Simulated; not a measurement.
Input file:

```yaml
crystal:
  periodic: [false, false, false]
  atoms:
    - {symbol: Se, position_ang: [0.000000, -0.032856, -0.007453]}
    - {symbol: H, position_ang: [0.000000, 0.993642, -1.055243]}
    - {symbol: H, position_ang: [0.000000, 1.580201, 1.639081]}
basis:
  gaussian: {orbitals: 6-31G}
correlation: {active_space: {ras: {orbitals: [4, 0, 15], electrons: 8, max_holes: 2, max_particles: 2}, fixed_orbitals: true}}
accuracy: high
output: {forces: true}
```

```sh
$ dft run in.yaml --threads 1 --pin off --events-out ev --progress --plain --max-ram 2393MiB
```

Log:

```
514 factors; integrals over basis functions are off by at most 3.7e-9 eV
mean field evaluation 1: about -65320.7669 eV, gradient 1.1e1 eV
mean field evaluation 2: about -65320.7677 eV, gradient 1.1e1 eV
mean field evaluation 4: about -65321.6092 eV, gradient 1.6e0 eV
mean field evaluation 8: about -65321.6193 eV, gradient 9.2e-2 eV
mean field evaluation 16: about -65321.6193 eV, gradient 3.2e-8 eV
mean field -65321.61934737 eV, -2400.5252344321 hartree, gradient 3.2e-8 eV, S^2 0.000000; 0 other end points of the search recorded, 0 dependent functions left out
reference -65321.61934737 eV, -2400.5252344321 hartree; 18, 18 occupied and 15, 15 virtual orbitals, 514 factors
state -65324.33210788 eV, -2400.6249265421 hartree
the calculation of the forces begins
Total energy: -65324.33210788 eV, -2400.6249265421 hartree
Atom 0 at     0.000000    -0.032856    -0.007453 Å, force    -0.000000     1.142513     2.179423 eV/Å
Atom 1 at     0.000000     0.993642    -1.055243 Å, force    -0.000000     0.515657    -0.417688 eV/Å
Atom 2 at     0.000000     1.580201     1.639081 Å, force    -0.000000    -1.658170    -1.761735 eV/Å
Dipole moment:     0.000000     0.157906    -0.118328 e Å
```

Natural occupations: 1.9904 1.9894 1.9691 1.8143 0.1857 0.0291 0.0083 0.0053 0.0031 0.0027 0.0009 0.0005 0.0002 0.0002 0.0002 0.0002 0.0001 0.0001 0.0000.

Forces (eV/Å):
```
Se   0.000  1.143  2.179
H    0.000  0.516 -0.418
H    0.000 -1.658 -1.762
```

Ran on 1 thread of Arm Neoverse V1, shared host: 0.96 s wall, 0.15 GiB peak host memory.
